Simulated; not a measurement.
Input (HSE06/def2-TZVPD):

Input:
```yaml
crystal:
  periodic: [false, false, false]
  atoms:
    - {symbol: C, position_ang: [-0.00000000, -0.00000000, -0.16050164]}
    - {symbol: H, position_ang: [0.00000000, 0.00000000, 0.96300985]}
basis:
  gaussian:
    orbitals: def2-TZVPD
hamiltonian:
  xc: {name: HSE06}
magnetization: {spin_polarized: true, initial_magnetization: 1}
output: {forces: true}
```

Output:

```
Functional definition: HSE06
integrals: 0.00 GiB planned
225 factors; their error is unknown
integrals: 0.04 GiB planned
35 factors; integrals over basis functions are off by at most 2.1e-5 eV
mean field: 0.09 GiB planned
mean field evaluation 1: about -1045.5233 eV, gradient 8.1e0 eV
mean field evaluation 2: about -1045.7240 eV, gradient 5.4e0 eV
mean field evaluation 4: about -1045.9014 eV, gradient 1.0e-1 eV
mean field evaluation 8: about -1045.8928 eV, gradient 1.4e-2 eV
mean field evaluation 16: about -1045.9005 eV, gradient 4.6e-1 eV
mean field evaluation 32: about -1045.8928 eV, gradient 9.5e-6 eV
mean field -1045.90269948 eV, -38.4362152676 hartree, gradient 2.3e-5 eV, S^2 0.886870; 4 other end points of the search recorded, 0 dependent functions left out
the calculation of the forces begins
reference -1045.90272894 eV, -38.4362163501 hartree; 4, 3 occupied and 42, 43 virtual orbitals, 225 factors
Total energy: -1045.90272894 eV, -38.4362163501 hartree
Atom 0 at    -0.000000    -0.000000    -0.160502 Å, force    -0.000000     0.000001     0.026887 eV/Å
Atom 1 at     0.000000     0.000000     0.963010 Å, force     0.000000    -0.000001    -0.026887 eV/Å
Dipole moment:     0.000000     0.008937     0.291434 e Å
```

The determinant is spin-contaminated: <S^2> is 0.89 against 0.75 for a pure state. It also breaks spatial symmetry: the small dipole component across the C–H axis (0.0089 e Å) is an artefact of this solution and vanishes in the real radical. The nearly pure doublet solution (<S^2> 0.754) lies slightly higher, at -1045.8928 eV, and is a saddle point with respect to orbital rotations.
